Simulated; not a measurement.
Breaking the C1–C2 bond in C2H6 (SMILES CC) (multiplicity 1 held, fragments rigid). Energies count from the point at 1.526 Å.
Geometry at that point (charge 0, multiplicity 1):
```xyz
8

C     -0.75866     0.08124    -0.01306
C      0.75866    -0.08124     0.01306
H     -1.21870    -0.60098    -0.73078
H     -1.04441     1.09686    -0.29418
H     -1.19697    -0.12538     0.96539
H      1.04441    -1.09686     0.29418
H      1.21870     0.60098     0.73078
H      1.19697     0.12538    -0.96539
```

Restricted levels (R-, RO-) in cc, def2 and unpolarised 6-31G sets keep to the state of the molecule at rest. U- levels take the lowest unrestricted solution at each point, which mixes spins at long bonds. Active spaces are followed from a long bond inwards. Curves can end on different states.

Cores are frozen in the correlated methods.

Programs: an electronic-structure code (Gaussian basis) for Hartree–Fock, density functionals and correlated methods. Values without a source in brackets are computed.

Energies in eV.

```csv
R (Å),R-SCS-MP2/cc-pVTZ,U-SCS-MP2/cc-pVTZ,R-CCSD(T)/cc-pVTZ,"FIC-MRCISD+Q on CASSCF(2,2)/cc-pVTZ"
1.221,2.38,2.38,2.38,2.39
1.374,0.44,0.44,0.45,0.45
1.526,0.00,0.00,0.00,0.00
1.679,0.26,0.26,0.25,0.25
1.831,0.84,0.84,0.81,0.81
2.060,1.87,1.87,1.81,1.81
2.289,2.88,3.52,2.75,2.73
2.671,4.23,4.60,3.91,3.86
3.052,5.12,4.90,4.52,4.47
3.510,5.66,5.00,4.71,4.75
4.121,5.66,5.03,4.58,4.85
4.884,4.82,5.03,4.36,4.87
```

Doubts at one or more of the structures used: a restricted determinant that unrestricted orbitals would lower (R-SCS-MP2/cc-pVTZ, R-CCSD(T)/cc-pVTZ); a spin-contaminated determinant (U-SCS-MP2/cc-pVTZ); other coupled-cluster roots lie near (R-CCSD(T)/cc-pVTZ).

The program is a first-principles code.
